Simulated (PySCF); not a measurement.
A GIAO shielding run with PySCF 2.14.0 with density-fitted response routines (density fitting, non-relativistic, gas phase) on `CCC[N+](=O)[O-]`, C₃H₇NO₂:

```
$ OMP_NUM_THREADS=1 python probes_run.py task.json out

{"job": {"kind": "nmr", "xc": "BP86", "basis": "pcSseg-1", "pop": false}, "charge": 0, "multiplicity": 1}
C     -1.392705     0.283732     0.560593
C     -0.421603    -0.790801     0.099060
C      0.691813    -0.267158    -0.779513
N      1.597939     0.688079    -0.056261
O      1.792097     0.491221     1.120868
O      2.098052     1.567601    -0.715434
H     -2.211458    -0.154137     1.149626
H     -1.841774     0.816774    -0.292548
H     -0.887968     1.024804     1.198781
H     -0.951667    -1.564176    -0.481052
H      0.028775    -1.297856     0.965591
H      0.336044     0.283268    -1.659903
H      1.359642    -1.073278    -1.120137
```

Hardware: 1 thread of an AMD EPYC 7R43 64-Core, shared host.

(1) How large is the calculation?

(2) How long does it take, and how much memory does it need?

(3) And these other runs on the same molecule and hardware: GIAO shielding at BLYP/pcSseg-1; GIAO shielding at HF/pcSseg-1; GIAO shielding at LDA/pcSseg-1; GIAO shielding at OPBE/pcSseg-1; GIAO shielding at PBE/pcSseg-1?

## Answers

(1) 48 electrons, 137 basis functions and 705 auxiliary functions.

(2) 27 s of wall time, with 16 SCF cycles; peak memory 0.69 GiB. Times on a shared host scatter by some tens of per cent.

(3) BLYP/pcSseg-1: 137 functions, 28 s; HF/pcSseg-1: 137 functions, 7.7 s; LDA/pcSseg-1: 137 functions, 24 s; OPBE/pcSseg-1: 137 functions, 27 s; PBE/pcSseg-1: 137 functions, 29 s.
